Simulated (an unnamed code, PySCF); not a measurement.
Pair of molecules: HF (SMILES F) (first 2 atoms) with HF (SMILES F); geometry from B3LYP-D3(BJ)/def2-TZVP, rigid monomers moved along the line of their centres of mass till F1···H4 is 1.62 Å.
(charge 0, multiplicity 1):
```xyz
4

F     -0.002    -0.046     0.241
H     -0.531    -0.702    -0.147
F     -0.135    -0.320     2.758
H      0.010    -0.098     1.865
```

Counterpoise-corrected where a basis set is named; no monomer relaxation.

Cores are frozen in the correlated methods. CBS(a, b) extrapolates the correlation energy as X⁻³ and adds the Hartree–Fock energy of set b.

Codes used: the unnamed code with Gaussian orbitals; PySCF for the dispersion terms. Values without a source in brackets are computed.

PBE/def2-TZVPPD gives -170.9 meV for the interaction energy.

Question: Predict the shift from PBE, with its sign, for: PBE-D3(BJ)/def2-TZVPPD, r2SCAN/def2-TZVPPD, PBE0/def2-TZVPPD, wB97M-V/def2-TZVPPD, MP2/CBS(aug-cc-pVTZ, aug-cc-pVQZ), CCSD(T)/CBS(aug-cc-pVTZ, aug-cc-pVQZ).

Answer: PBE-D3(BJ)/def2-TZVPPD -11.0; r2SCAN/def2-TZVPPD -24.1; PBE0/def2-TZVPPD -8.4; wB97M-V/def2-TZVPPD -0.3; MP2/CBS(aug-cc-pVTZ, aug-cc-pVQZ) 6.6; CCSD(T)/CBS(aug-cc-pVTZ, aug-cc-pVQZ) -1.1 meV. 1 of 6 lie above PBE; the widest gap is to r2SCAN/def2-TZVPPD.
